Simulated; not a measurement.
**HS (charge -1): active-space calculation in Python**

Wanted for HS (charge -1): an active-space calculation. SMILES: [SH-].

Program: an electronic-structure code through its Python package. The levels of theory stand in the script. These are calculated values, not measurements.

**1. The system**

Bond lengths: S1–H2 1.337 Å.

The script holds or builds the structure itself.

**2. The code**

Contents of cas.py:

```python
'''Active-space calculation on HS(-).'''

import dft as az

GEOMETRY = '''
S     0.57066   -0.18654    0.29345
H    -0.57066    0.18654   -0.29345
'''

hs = az.Crystal.molecule()
for line in GEOMETRY.strip().splitlines():
    symbol, *xyz = line.split()
    hs = hs.atom(symbol, [float(v) for v in xyz])

base = (
    hs.calculation()
    .basis(gaussian='def2-SVP')
    .charge(-1)
    .correlation(active_electrons=4, active_orbitals=4)
)
for method in [None, 'sc_nevpt2']:
    report = (base if method is None else base.correlation(method)).run().report
    space = report['configurations']
    state = space['states'][0]
    print(method or 'casscf', f'total {report["free_energy_ev"] / 27.211386246:.6f} Ha, active-space state {state["energy"]["hartree"]:.6f} Ha, mean field {report["reference_energy_ev"] / 27.211386246:.6f} Ha')
    print('  determinants', state['n_determinants'], ' natural occupations', [round(n, 3) for n in space['natural_occupations']])
```

**3. What the engine is handed**

The engine receives this input (first run):

```yaml
crystal:
  periodic: [false, false, false]
  atoms:
    - { symbol: S, position_ang: [0.57066, -0.18654, 0.29345] }
    - { symbol: H, position_ang: [-0.57066, 0.18654, -0.29345] }
basis:
  gaussian:
    orbitals: def2-SVP
total_charge: -1.0
correlation:
  active_space:
    window:
      electrons: 4
      orbitals: 4
```

**4. The run**

Launch:

```bash
> python cas.py
```

Standard output:

```text
casscf total -397.994122 Ha, active-space state -397.994122 Ha, mean field -397.968645 Ha
  determinants 36  natural occupations [1.99, 1.976, 0.025, 0.009]
sc_nevpt2 total -398.102117 Ha, active-space state -397.994064 Ha, mean field -397.968645 Ha
  determinants 20  natural occupations [1.99, 1.976, 0.025, 0.009]
```

Wall time 0.7 s (1 thread of Arm Neoverse V2, shared host); peak memory 0.13 GiB.

**5. Inputs of later runs**

The engine's inputs for the other runs:

Run 2, against run 1:

```diff
@@ -10,0 +11 @@
+  method: sc_nevpt2
```

**6. Run by run**

One row for each of the 2 runs:

| run | method | energy (eV) | SCF cycles | CPU time (s) |
| --- | --- | --- | --- | --- |
| 1 | not set | -10829.9718 | 9 | 0.19 |
| 2 | sc_nevpt2 | -10832.9105 | 10 | 0.2 |

**7. Outcome**

| quantity | value |
| --- | --- |
| natural occupations | 1.99, 1.976, 0.025, 0.009 |
| runs compared | 2 |

The natural occupations stay near whole numbers, so one determinant describes the state well. Both runs converged (9 to 10 cycles). The geometry is a force-field or estimated start, not a minimum of this method, and the basis set is short of its limit. The active space starts as a window about the frontier orbitals and is then optimised, not chosen by chemistry. Anions want diffuse functions, which this basis lacks.
